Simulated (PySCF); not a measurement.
**One shape, several levels: doublet BH3Cl**

We compute a comparison of 5 runs (U-r2SCAN/STO-6G, UMP2/STO-6G, UCISD/STO-6G, ROCCSD(T)/STO-6G, FCI/STO-6G) of doublet BH3Cl. 

Program for the calculation: PySCF 2.14.0.

10 further runs of the same task are left out: 1 that didn't finish, 9 set aside as unsound or not needed.

### Step 1. The system as given

BH3Cl has 5 atoms, charge 0, and is taken as a doublet. As SMILES of the parent species, `[H][B-]([H])([H])Cl`. Geometry: relaxed at GFN2-xTB. That shape belongs to the parent species and isn't relaxed for this state.

Bond lengths: B1–Cl2 1.875 Å, B1–H3 1.207 Å, B1–H4 1.208 Å, B1–H5 1.207 Å. Angles: Cl2–B1–H3 106.7°, Cl2–B1–H4 106.7°, Cl2–B1–H5 106.7°, H3–B1–H4 112.1°, H3–B1–H5 112.2°, H4–B1–H5 112.1°.

### Step 2. A single-point energy at U-r2SCAN/STO-6G (run 1)

run.py reads:

```python
from pyscf import gto, dft

system = gto.M(
    atom=[
    ('B', (-0.001280, 0.001630, -0.167010)),
    ('Cl', (0.013600, -0.021140, 1.707330)),
    ('H', (1.152300, 0.011380, -0.522240)),
    ('H', (-0.586640, 1.005700, -0.497000)),
    ('H', (-0.577980, -0.997580, -0.521080)),
],
    basis='sto-6g',
    verbose=3,
    max_memory=1860,
    charge=0,
    spin=1,
)

ks = dft.UKS(system)
ks.xc = 'r2scan'
ks.grids.level = 5
ks.conv_tol = 1e-10
ks.kernel()
if not ks.converged:
    ks = ks.newton().run(ks.mo_coeff, ks.mo_occ)

e_final = ks.e_tot
print(f'total energy: {e_final:.8f} hartree')
```

Launch:

```console
$ OMP_NUM_THREADS=1 python run.py
```

The program printed:

```text
WARN: HOMO -0.319739870134179 >= LUMO -0.319739870134181

WARN: HOMO -0.224241776308478 >= LUMO -0.223318735839234

WARN: HOMO -0.225353988415015 >= LUMO -0.225000221361352

WARN: HOMO -0.225189623785065 >= LUMO -0.224908862631707

WARN: HOMO -0.225310852289682 >= LUMO -0.224396358793886

WARN: HOMO -0.225216945145739 >= LUMO -0.224325162140819

converged SCF energy = -485.11767497325  <S^2> = 0.75196588  2S+1 = 2.0019649
total energy: -485.11767497 hartree
```

It took 11 s on 1 thread of Arm Neoverse V1, shared host; peak memory 0.21 GiB.

### Step 3. The energy at UMP2/STO-6G (run 2)

run.py reads:

```python
from pyscf import gto, scf, mp

molecule = gto.M(
    atom='''
B       -0.001280       0.001630      -0.167010
Cl       0.013600      -0.021140       1.707330
H        1.152300       0.011380      -0.522240
H       -0.586640       1.005700      -0.497000
H       -0.577980      -0.997580      -0.521080
''',
    max_memory=1860,
    verbose=4,
    spin=1,
    basis='sto-6g',
)

hf = scf.UHF(molecule)
hf.conv_tol = 1e-10
hf.kernel()
if not hf.converged:
    hf = hf.newton().run(hf.mo_coeff, hf.mo_occ)

pt = mp.MP2(hf, frozen=6).run()
e_tot = pt.e_tot
print('E = %.10f Eh' % e_tot)
```

Launch:

```console
$ OMP_NUM_THREADS=1 python run.py
```

The program printed:

```text
PySCF version 2.14.0

[INPUT] num. atoms = 5
[INPUT] num. electrons = 25
[INPUT] charge = 0
[INPUT] spin (= nelec alpha-beta = 2S) = 1
[INPUT] symmetry False subgroup None
[INPUT] Mole.unit = angstrom
[INPUT] Symbol           X                Y                Z      unit          X                Y                Z       unit  Magmom
[INPUT]  1 B     -0.001280000000   0.001630000000  -0.167010000000 AA   -0.002418849439   0.003080253583  -0.315603160064 Bohr   0.0
[INPUT]  2 Cl     0.013600000000  -0.021140000000   1.707330000000 AA    0.025700275294  -0.039948810273   3.226386104254 Bohr   0.0
[INPUT]  3 H      1.152300000000   0.011380000000  -0.522240000000 AA    2.177531413336   0.021505083298  -0.986890571293 Bohr   0.0
[INPUT]  4 H     -0.586640000000   1.005700000000  -0.497000000000 AA   -1.108588933715   1.900497563475  -0.939193883909 Bohr   0.0
[INPUT]  5 H     -0.577980000000  -0.997580000000  -0.521080000000 AA   -1.092223905476  -1.885152987344  -0.984698488988 Bohr   0.0

[... 26 lines left out ...]
WARN: beta  nocc = 12  HOMO -0.31445004509613 >= LUMO -0.314165120376403
[... 66 lines left out ...]
converged SCF energy = -484.25976804768  <S^2> = 0.75340986  2S+1 = 2.003407
[... 1 line left out ...]
******** <class 'pyscf.mp.ump2.UMP2'> ********
nocc = (np.int64(7), np.int64(6)), nmo = (11, 11)
frozen orbitals 6
E(UMP2) = -484.307406549118  E_corr = -0.0476385014379637
E(SCS-UMP2) = -484.313242845369  E_corr = -0.0534747976894936
E_corr(same-spin) = -0.00425931234930336
E_corr(oppo-spin) = -0.0433791890886604
E = -484.3074065491 Eh
```

It took 1 s on 1 thread of Arm Neoverse V1, shared host; peak memory 0.11 GiB.

Runs 3 to 4 aren't shown in full; the table further down has their settings and results.

### Step 4. The energy at FCI/STO-6G (run 5)

input.py reads:

```python
from pyscf import gto, mcscf

mol = gto.M(
    atom=[
    ('B', (-0.001280, 0.001630, -0.167010)),
    ('Cl', (0.013600, -0.021140, 1.707330)),
    ('H', (1.152300, 0.011380, -0.522240)),
    ('H', (-0.586640, 1.005700, -0.497000)),
    ('H', (-0.577980, -0.997580, -0.521080)),
],
    verbose=4,
    max_memory=1860,
    spin=1,
    basis='sto-6g',
)

mf = mol.ROHF()
mf.conv_tol = 1e-10
mf.kernel()
if not mf.converged:
    mf = mf.newton().run(mf.mo_coeff, mf.mo_occ)

cas = mcscf.CASCI(mf, mf.mo_coeff.shape[-1] - 6, (mol.nelec[0] - 6, mol.nelec[1] - 6))  # full CI above the frozen core
cas.fix_spin_(ss=0.75)
cas.kernel()
etot = cas.e_tot
print('E = %.10f Eh' % etot)
```

Launch:

```console
$ OMP_NUM_THREADS=1 python input.py
```

The program printed:

```text
PySCF version 2.14.0

[INPUT] num. atoms = 5
[INPUT] num. electrons = 25
[INPUT] charge = 0
[INPUT] spin (= nelec alpha-beta = 2S) = 1
[INPUT] symmetry False subgroup None
[INPUT] Mole.unit = angstrom
[INPUT] Symbol           X                Y                Z      unit          X                Y                Z       unit  Magmom
[INPUT]  1 B     -0.001280000000   0.001630000000  -0.167010000000 AA   -0.002418849439   0.003080253583  -0.315603160064 Bohr   0.0
[INPUT]  2 Cl     0.013600000000  -0.021140000000   1.707330000000 AA    0.025700275294  -0.039948810273   3.226386104254 Bohr   0.0
[INPUT]  3 H      1.152300000000   0.011380000000  -0.522240000000 AA    2.177531413336   0.021505083298  -0.986890571293 Bohr   0.0
[INPUT]  4 H     -0.586640000000   1.005700000000  -0.497000000000 AA   -1.108588933715   1.900497563475  -0.939193883909 Bohr   0.0
[INPUT]  5 H     -0.577980000000  -0.997580000000  -0.521080000000 AA   -1.092223905476  -1.885152987344  -0.984698488988 Bohr   0.0

[... 58 lines left out ...]
converged SCF energy = -484.258894162716
[... 1 line left out ...]
******** <class 'pyscf.mcscf.casci.CASCI'> ********
CAS (7e+6e, 11o), ncore = 6, nvir = 0
natorb = False
canonicalization = True
sorting_mo_energy = False
******** <class 'pyscf.fci.addons.SpinPenaltyFCISolver'> ********
max. cycles = 200
conv_tol = 1e-08
davidson only = True
linear dependence = 1e-12
level shift = 0.001
max iter space = 12
nroots = 1
pspace_size = 400
spin = None
Density matrix diagonal elements [1.99753368 1.98318244 1.99640008 1.96720841 1.92751702 1.97518344
 1.05431673 0.03161271 0.0219418  0.02329328 0.02181042]
CASCI converged
CASCI E = -484.332952848653  E(CI) = -34.0303446130728  S^2 = 0.7500000
E = -484.3329528487 Eh
```

It took 3.3 s on 1 thread of Arm Neoverse V1, shared host; peak memory 0.15 GiB.

### Step 5. All runs side by side

| run | level | integration grid | frozen core orbitals | energy (Eh) | dipole moment (D) of the reference | HOMO energy (eV) | LUMO energy (eV) | wall time |
| --- | --- | --- | --- | --- | --- | --- | --- | --- |
| 1 | U-r2SCAN/STO-6G | 5 | – | -485.117675 | 0.46 | -6.14 | -6.10 | 11 s |
| 2 | UMP2/STO-6G | – | 6 | -484.307407 | 2.35 | -10.65 | -1.27 | 1 s |
| 3 | UCISD/STO-6G | – | 6 | -484.328587 | 2.35 | -10.65 | -1.27 | 0.97 s |
| 4 | ROCCSD(T)/STO-6G | – | 6 | -484.332336 | 2.41 | – | – | 1.3 s |
| 5 | FCI/STO-6G | – | 6 | -484.332953 | 2.41 | – | – | 3.3 s |

### Step 6. Outcome

```
                                          quantity          value
                               run 5: total energy  -484.33295 Eh
       run 5: dipole moment (Hartree–Fock density)         2.41 D
run 5: correlation energy (6 core orbitals frozen)      -74.1 mEh
```

Against full CI in this basis: UMP2 +25.5 mEh; UCISD +4.4 mEh; ROCCSD(T) +0.6 mEh. In runs 1, 2, 3, 4, 5 the basis is minimal, so the values are rough. All runs together took 17 s, the longest 11 s.
